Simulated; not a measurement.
in.yaml

```yaml
crystal:
  periodic: [false, false, false]
  atoms:
    - {symbol: Cu, position_ang: [-0.757607, 0.009014, 0.010121]}
    - {symbol: Si, position_ang: [1.496860, -0.020316, -0.016426]}
    - {symbol: H, position_ang: [2.092825, -1.349021, -0.058005]}
    - {symbol: H, position_ang: [2.010355, 0.669444, 1.163785]}
    - {symbol: H, position_ang: [1.951551, 0.677354, -1.286169]}
basis:
  gaussian: {orbitals: def2-SVP}
magnetization: {spin_polarized: false}
correlation: {method: ccsdt_q, electrons: outside_noble_gas}
```

```sh
$ dft run in.yaml --threads 1 --pin off --events-out ev --progress --plain --max-ram 2393MiB
```

Log:

```
1128 factors; integrals over basis functions are off by at most 2.0e-7 eV
mean field evaluation 1: about -52493.9132 eV, gradient 4.8e1 eV
mean field evaluation 2: about -52493.9367 eV, gradient 4.8e1 eV
mean field evaluation 4: about -52497.9370 eV, gradient 2.7e0 eV
mean field evaluation 8: about -52498.0083 eV, gradient 3.4e-1 eV
mean field evaluation 16: about -52498.0099 eV, gradient 1.0e-6 eV
mean field -52498.00994340 eV, -1929.2662809906 hartree, gradient 1.0e-6 eV, S^2 0.000000; 0 other end points of the search recorded, 0 dependent functions left out
14 core orbitals not correlated: weight in the atoms' cores, before any rotation towards them, 1.000 or more for the frozen orbitals, at most 0.000 for the correlated occupied ones
reference -52498.00994340 eV, -1929.2662809906 hartree; 9, 9 occupied and 41, 41 virtual orbitals, 1128 factors
second order -11.43010001 eV of doubles, -0.00000000 eV of singles
cycle   1  -10.47943024 eV  change    9.5e-1 eV  update   1.6e-1
cycle   2  -11.26302962 eV  change   -7.8e-1 eV  update   1.3e-1
cycle   3  -11.60824670 eV  change   -3.5e-1 eV  update   3.6e-2
cycle   4  -11.69177916 eV  change   -8.4e-2 eV  update   2.6e-2
cycle   5  -11.64261699 eV  change    4.9e-2 eV  update   1.9e-2
cycle   6  -11.64046822 eV  change    2.1e-3 eV  update   1.0e-2
cycle   7  -11.66075755 eV  change   -2.0e-2 eV  update   5.4e-3
cycle   8  -11.66293744 eV  change   -2.2e-3 eV  update   3.5e-3
cycle   9  -11.66091114 eV  change    2.0e-3 eV  update   2.3e-3
cycle  10  -11.65985036 eV  change    1.1e-3 eV  update   1.0e-3
cycle  11  -11.66127177 eV  change   -1.4e-3 eV  update   6.8e-4
cycle  12  -11.66108137 eV  change    1.9e-4 eV  update   3.8e-4
cycle  13  -11.66100383 eV  change    7.8e-5 eV  update   2.1e-4
cycle  14  -11.66088245 eV  change    1.2e-4 eV  update   9.0e-5
cycle  15  -11.66084004 eV  change    4.2e-5 eV  update   5.6e-5
cycle  16  -11.66079151 eV  change    4.9e-5 eV  update   3.9e-5
cycle  17  -11.66076397 eV  change    2.8e-5 eV  update   1.6e-5
cycle  18  -11.66076505 eV  change   -1.1e-6 eV  update   1.0e-5
cycle  19  -11.66076418 eV  change    8.7e-7 eV  update   5.2e-6
cycle  20  -11.66076234 eV  change    1.8e-6 eV  update   2.6e-6
cycle  21  -11.66076549 eV  change   -3.1e-6 eV  update   1.6e-6
cycle  22  -11.66076574 eV  change   -2.4e-7 eV  update   8.9e-7
perturbative correction 0.05818109 eV, 0.0021381157 hartree
Total energy: -52509.61252804 eV, -1929.6926681117 hartree
```

Ran on 1 thread of Arm Neoverse V1, shared host: 2.2 min wall, 0.9 GiB peak host memory.
